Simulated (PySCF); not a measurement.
# CF3 (trifluoromethyl radical): levels of theory compared

We compute a comparison of 3 runs (U-r2SCAN/STO-6G, UB3LYP/STO-6G, FCI/STO-6G) of CF3 (trifluoromethyl radical). Input form: a Python script.

Program for the calculation: PySCF 2.14.0.

10 further runs of the same task are left out: 5 that didn't finish, 5 set aside as unsound or not needed.

### 1 Starting point

The species is CF3 (4 atoms), meant as a doublet with charge 0. SMILES: `F[C](F)F`. The C2–F3 distance was set to 2.363 Å, away from the relaxed value. At this shape a bond of the SMILES string is far longer than usual.

Bond lengths: F1–C2 1.313 Å, C2–F4 1.313 Å. Angles: F1–C2–F4 111.4°.

### 2 A single-point energy at U-r2SCAN/STO-6G (run 1)

The input, run.py:

```python
from pyscf import gto, dft

mol = gto.M(
    atom='''
F     -3.375450     1.536740    -0.275511
C     -1.130455     1.377248    -1.318829
F      1.245141    -1.974575     0.429535
F      0.093332     3.529646    -1.166139
''',
    verbose=4,
    basis='sto-6g',
    max_memory=1860,
    charge=0,
    spin=1,
    unit='bohr',
)

mf = dft.UKS(mol, xc='r2scan')
mf.grids.level = 5
mf.conv_tol = 1e-10
mf.kernel()
if not mf.converged:
    mf = mf.newton().run(mf.mo_coeff, mf.mo_occ)

etot = mf.e_tot
print('E(%s) = %.9f' % ('R2SCAN', etot))
```

Command:

```sh
$ OMP_NUM_THREADS=1 python run.py
```

The program printed:

```text
PySCF version 2.14.0

[... 56 lines left out ...]
WARN: HOMO -0.246656109286661 >= LUMO -0.246656109286659
[... 28 lines left out ...]
WARN: beta  nocc = 16  HOMO 0.186214187509438 >= LUMO 0.186874138214432
[... 1 line left out ...]
WARN: HOMO 0.186214187509438 >= LUMO 0.186874138214432
[... 4 lines left out ...]
WARN: beta  nocc = 16  HOMO 0.184157349643636 >= LUMO 0.184573687378004
[... 1 line left out ...]
WARN: HOMO 0.184157349643636 >= LUMO 0.184573687378004
[... 90 lines left out ...]
converged SCF energy = -335.71994103509  <S^2> = 0.79776168  2S+1 = 2.0472046
E(R2SCAN) = -335.719941035
```

Run time: 22 s. Hardware: 1 thread of Arm Neoverse V1, shared host; peak memory 0.22 GiB.

### 3 The energy at UB3LYP/STO-6G (run 2)

The input, input.xyz:

```xyz
4
CF3
F     -1.786211     0.813208    -0.145794
C     -0.598211     0.728808    -0.697894
F      0.658900    -1.044900     0.227300
F      0.049389     1.867808    -0.617094
```

The input, run.py:

```python
from pyscf import gto, dft

mol = gto.M(
    atom='input.xyz',
    max_memory=1860,
    verbose=3,
    basis='sto-6g',
    spin=1,
)

mf = dft.UKS(mol, xc='b3lyp')
mf.conv_tol = 1e-10
mf.grids.level = 5
mf.kernel()
if not mf.converged:
    mf = mf.newton().run(mf.mo_coeff, mf.mo_occ)

energy = mf.e_tot
print('E = %.10f Eh' % energy)
```

Command:

```sh
$ OMP_NUM_THREADS=1 python run.py
```

The program printed:

```text
WARN: HOMO -0.245354156269509 >= LUMO -0.245354156269513

converged SCF energy = -335.772296751043  <S^2> = 0.8053645  2S+1 = 2.0546187
E = -335.7722967510 Eh
```

Run time: 13 s. Hardware: 1 thread of Arm Neoverse V1, shared host; peak memory 0.21 GiB.

### 4 The energy at FCI/STO-6G (run 3)

The input, input.py:

```python
from pyscf import gto, scf, mcscf

mol = gto.M(
    atom='''
F       -1.786211       0.813208      -0.145794
C       -0.598211       0.728808      -0.697894
F        0.658900      -1.044900       0.227300
F        0.049389       1.867808      -0.617094
''',
    basis='sto-6g',
    spin=1,
    verbose=3,
    max_memory=1860,
)

mf = scf.ROHF(mol)
mf.conv_tol = 1e-10
mf.kernel()
if not mf.converged:
    mf = mf.newton().run(mf.mo_coeff, mf.mo_occ)

cas = mcscf.CASCI(mf, mf.mo_coeff.shape[-1] - 4, (mol.nelec[0] - 4, mol.nelec[1] - 4))  # full CI above the frozen core
cas.fix_spin_(ss=0.75)
cas.kernel()
energy = cas.e_tot
print('E(%s) = %.9f' % ('FCI', energy))
```

Command:

```sh
$ OMP_NUM_THREADS=1 python input.py
```

The program printed:

```text
converged SCF energy = -334.526864458283
CASCI E = -334.647482906071  E(CI) = -133.553014084304  S^2 = 0.7500000
E(FCI) = -334.647482906
```

Run time: 2.2 min. Hardware: 1 thread of Arm Neoverse V1, shared host; peak memory 0.34 GiB.

### 5 Overview of the runs

```csv
run,level,integration grid,frozen core orbitals,energy (Eh),dipole moment (D) of the reference,HOMO energy (eV),LUMO energy (eV),wall time
1,U-r2SCAN/STO-6G,5,–,-335.719941,1.73,-2.55,-0.54,22 s
2,UB3LYP/STO-6G,5,–,-335.772297,1.64,-4.01,0.29,13 s
3,FCI/STO-6G,–,4,-334.647483,0.81,–,–,2.2 min
```

### 6 What came out

| quantity | value |
| --- | --- |
| run 3: total energy | -334.64748 Eh |
| run 3: dipole moment (Hartree–Fock density) | 0.81 D |
| run 3: correlation energy (4 core orbitals frozen) | -120.6 mEh |

What this shows: Totals of different functionals can't be ranked against each other. In runs 1, 2, 3 the basis is minimal, so the values are rough. All runs together took 2.8 min, the longest 2.2 min.
